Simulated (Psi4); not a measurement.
# MgSiH4O (SMILES [MgH][O][SiH3]) at BHLYP/def2-SVPD

Aim: the vertical singlet–triplet gap of MgSiH4O at BHLYP/def2-SVPD, from 2 runs. 

The calculation is run with Psi4 1.11.

3 further runs of the same task are left out: 1 that didn't finish, 2 set aside as unsound or not needed.

## (1) Starting point

MgSiH4O: 7 atoms, total charge 0, spin state singlet. As SMILES, `[MgH][O][SiH3]`. Geometry: relaxed at PBE0-D4/def2-TZVP.

Bond lengths: Mg1–O2 1.795 Å, O2–Si3 1.611 Å, Mg1–H4 1.687 Å, Si3–H5 1.493 Å, Si3–H6 1.493 Å, Si3–H7 1.493 Å. Angles: Mg1–O2–Si3 179.9°, O2–Mg1–H4 180.0°, O2–Si3–H5 111.5°, O2–Si3–H6 111.5°, O2–Si3–H7 111.5°, H5–Si3–H6 107.4°, H5–Si3–H7 107.4°, H6–Si3–H7 107.4°.

## (2) Energy and forces at BHLYP/def2-SVPD

input.dat

```
memory 1600 MB

molecule m {
  0 1
  Mg    -1.996200    -0.730800    -0.536500
  O     -0.357000    -0.142800    -0.102800
  Si     1.113900     0.387400     0.285700
  H     -3.537300    -1.283600    -0.944300
  H      1.836000     0.918800    -0.908200
  H      1.049600     1.486200     1.294600
  H      1.952200    -0.703400     0.865900
  symmetry c1
  no_reorient
  no_com
}

set {
  basis def2-SVPD
  puream true
  e_convergence 1e-09
  d_convergence 1e-08
  scf_type pk
  dft_radial_points 99
  dft_spherical_points 590
}

energy_value, wavefunction = gradient("bhhlyp", return_wfn=True)
oeprop(wavefunction, "LOWDIN_CHARGES", "MAYER_INDICES", "DIPOLE")
```

Started as:

```
$ psi4 -n 1 input.dat output.dat
```

output.dat:

```text
[...]
  Running in c1 symmetry.
[...]
  Nuclear repulsion =  122.947131236771739
[...]
  Multiplicity = 1
[...]
  Nalpha       = 19
  Nbeta        = 19
[...]
    Number of basis functions: 100
[...]
   @RKS iter   1:  -566.76410050755021   -6.22826e-01   7.69991e-03 ADIIS/DIIS
[...]
   @RKS iter   9:  -567.01353604857366   -7.54881e-11   9.62212e-09 DIIS
[...]
    Orbital Energies [Eh]
    ---------------------
    Doubly Occupied:
       1A    -67.136179     2A    -47.694774     3A    -19.642976
       4A     -5.605948     5A     -3.874275     6A     -3.873057
       7A     -3.873057     8A     -3.388021     9A     -2.051578
      10A     -2.051578    11A     -2.046632    12A     -1.045464
      13A     -0.591713    14A     -0.466941    15A     -0.427131
      16A     -0.427128    17A     -0.344382    18A     -0.344377
      19A     -0.344231
[...]
  @RKS Final Energy:  -567.01353604857366
   => Energetics <=
    Nuclear Repulsion Energy =            122.9471312367717388
    One-Electron Energy =               -1031.9069891731312509
    Two-Electron Energy =                 366.4360317694507216
    DFT Exchange-Correlation Energy =     -24.4897098816647976
    Empirical Dispersion Energy =           0.0000000000000000
    VV10 Nonlocal Energy =                  0.0000000000000000
    Total Energy =                       -567.0135360485735418
[...]
  -Total Gradient:
     Atom            X                  Y                   Z
    ------   -----------------  -----------------  -----------------
       1        0.003126488299     0.001125788330     0.000826881112
       2        0.009133122671     0.003286194111     0.002415751958
       3       -0.012707142149    -0.004587254135    -0.003372405516
       4       -0.002071302172    -0.000742092406    -0.000548729284
       5        0.001153155933     0.000799397440    -0.001658427970
       6        0.000034276795     0.001617987785     0.001476305314
       7        0.001322990566    -0.001502952277     0.000858342496
[...]
 Multipole Moments:
 ------------------------------------------------------------------------------------
     Multipole            Electronic (a.u.)      Nuclear  (a.u.)        Total (a.u.)
 ------------------------------------------------------------------------------------
 L = 1.  Multiply by 2.5417464519 to convert [e a0] to [Debye]
 Dipole X            :         18.2214823          -18.7372015           -0.5157191
 Dipole Y            :          7.5065789           -7.6919412           -0.1853623
 Dipole Z            :          5.4432520           -5.5796054           -0.1363533
 Magnitude           :                                                    0.5647279
[...]
```

Wall time 14 s (1 thread of Intel Xeon 6975P-C (Granite Rapids), shared host); peak memory 0.73 GiB.

## (3) The triplet: the energy at UBHLYP/def2-SVPD

h4mgosi.inp

```
memory 1600 mb

molecule system {
  0 3
  Mg    -1.996200    -0.730800    -0.536500
  O     -0.357000    -0.142800    -0.102800
  Si     1.113900     0.387400     0.285700
  H     -3.537300    -1.283600    -0.944300
  H      1.836000     0.918800    -0.908200
  H      1.049600     1.486200     1.294600
  H      1.952200    -0.703400     0.865900
  symmetry c1
}

set {
  basis                def2-SVPD
  reference            uks
  puream               true
  e_convergence        1e-09
  d_convergence        1e-08
  scf_type             pk
  dft_radial_points    99
  dft_spherical_points 590
  maxiter              200
}

energy_value, wavefunction = energy("bhhlyp", return_wfn=True)
oeprop(wavefunction, "MULLIKEN_CHARGES", "WIBERG_LOWDIN_INDICES", "QUADRUPOLE")
print_variables()
```

Started as:

```
$ psi4 -i h4mgosi.inp -o h4mgosi.out -n 1
```

h4mgosi.out:

```text
[...]
  Running in c1 symmetry.
[...]
  Nuclear repulsion =  122.947131236771739
[...]
  Multiplicity = 3
[...]
  Nalpha       = 20
  Nbeta        = 18
[...]
    Number of basis functions: 100
[...]
   @UKS iter   1:  -566.45348520862876   -3.12210e-01   8.32184e-03 DIIS/ADIIS
[...]
   @UKS iter  13:  -566.80719457844532   -7.61702e-12   4.33797e-09 DIIS
[...]
   @S^2 Observed:                2.000756687E+00
[...]
    Orbital Energies [Eh]
    ---------------------
    Alpha Occupied:
       1A    -67.116081     2A    -47.729493     3A    -19.617886
       4A     -5.585867     5A     -3.854263     6A     -3.852995
       7A     -3.852995     8A     -3.419942     9A     -2.082004
      10A     -2.077891    11A     -2.077891    12A     -1.022266
      13A     -0.578394    14A     -0.566330    15A     -0.446226
      16A     -0.403974    17A     -0.403973    18A     -0.322349
      19A     -0.322343    20A     -0.154110
    Alpha Virtual:
      21A     -0.033926    22A     -0.033926    23A      0.011324
      24A      0.061194    25A      0.061194    26A      0.061277
[...]
  @UKS Final Energy:  -566.80719457844532
   => Energetics <=
    Nuclear Repulsion Energy =            122.9471312367717388
    One-Electron Energy =               -1031.7840023712265065
    Two-Electron Energy =                 366.4818335885732949
    DFT Exchange-Correlation Energy =     -24.4521570325638677
    Empirical Dispersion Energy =           0.0000000000000000
    VV10 Nonlocal Energy =                  0.0000000000000000
    Total Energy =                       -566.8071945784453192
[...]
 Multipole Moments:
 ------------------------------------------------------------------------------------
     Multipole            Electronic (a.u.)      Nuclear  (a.u.)        Total (a.u.)
 ------------------------------------------------------------------------------------
 L = 1.  Multiply by 2.5417464519 to convert [e a0] to [Debye]
 Dipole X            :         -4.6723781            2.3253658           -2.3470122
 Dipole Y            :         -1.6817640            0.8396508           -0.8421132
 Dipole Z            :         -1.2349876            0.6138257           -0.6211619
 Magnitude           :                                                    2.5697204
 L = 2.  Multiply by 1.3450342976 to convert [e a0^2] to [Debye ang]
 Quadrupole XX       :       -317.2439507          301.6013553          -15.6425954
 Quadrupole XY       :       -100.9618606          104.7089651            3.7471045
[...]
  Mulliken Charges: (a.u.)
   Center  Symbol    Alpha    Beta     Spin     Total
       1    MG     6.87458  5.03672  1.83787  0.08870
       2     O     3.88666  4.56838 -0.68173 -0.45504
       3    SI     6.92484  6.91229  0.01255  0.16286
       4     H     0.82892 -0.00104  0.82996  0.17212
       5     H     0.49501  0.49456  0.00044  0.01043
       6     H     0.49502  0.49457  0.00044  0.01041
       7     H     0.49497  0.49451  0.00046  0.01052
   Total alpha = 20.00000, Total beta = 18.00000, Total charge = -0.00000
  Wiberg Bond Indices using Orthogonal Lowdin Orbitals:
[...]
```

Run time: 21 s. Hardware: 1 thread of Intel Xeon 6975P-C (Granite Rapids), shared host; peak memory 0.74 GiB.

## (4) Outcome

Level: BHLYP/def2-SVPD.

```
                                        quantity          value
                           singlet: total energy  -567.01354 Eh
                          singlet: dipole moment         1.44 D
                            singlet: HOMO energy       -9.37 eV
                            singlet: LUMO energy       -0.35 eV
                          singlet: HOMO–LUMO gap        9.01 eV
               singlet: largest force on an atom     0.716 eV/Å
                           triplet: total energy  -566.80719 Eh
                          triplet: dipole moment         6.53 D
     triplet: HOMO energy (highest over α and β)       -4.19 eV
                                   triplet: ⟨S²⟩          2.001
vertical energy of the triplet above the singlet       5.615 eV
```

What this shows: At this shape the triplet lies 5.61 eV (542 kJ/mol) above the singlet. The largest force (singlet) is 0.72 eV/Å: the shape isn't a stationary point for this species at this level. Mulliken charges (triplet) run from -0.46 on O2 to +0.17 on H4; in a basis this large or diffuse they mean little.
